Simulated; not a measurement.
Species: acetone, C$_{3}$H$_{6}$O, net charge 0, singlet state. SMILES: CC(C)=O
Structure (B3LYP-D3(BJ)/def2-TZVP minimum search):
```
C
O 1 1.2088
C 1 1.5128 2 121.80
H 3 1.0873 1 110.09 2 0.36
H 3 1.0930 4 109.79 1 -121.49
H 3 1.0930 4 109.75 5 -117.13
C 1 1.5128 2 121.80 3 180.00
H 7 1.0873 1 110.09 2 0.36
H 7 1.0930 8 109.79 1 -121.49
H 7 1.0930 8 109.75 9 -117.13
```
Charge 0, spin multiplicity 1.

Wanted: vertical triplet-singlet gap, E(triplet) - E(singlet), in eV. Conventions: no spin-orbit coupling; non-relativistic; dispersion terms only where a functional's name holds one; open shells spin-unrestricted; each state is the SCF solution reached for its charge and spin. First-principles rows: single points at B3LYP-D3(BJ) geometries. Levels can end on unlike triplets.

| species | coefficient | E at B3LYP/STO-3G, Eh | E at PBE0/def2-TZVPD, Eh |
|---|---|---|---|
| charge 0, triplet | +1 | -190.53973 | -192.86447 |
| charge 0, singlet | -1 | -190.66854 | -193.00397 |

 1 Eh = 27.2114 eV.

Task: Work the quantity out at each level.

Result: 
- B3LYP/STO-3G: the sum of coefficient times E is 0.12881 Eh, or 3.505 eV. Result: 3.51 eV.
- PBE0/def2-TZVPD: the sum of coefficient times E is 0.13950 Eh, or 3.796 eV. Result: 3.80 eV.
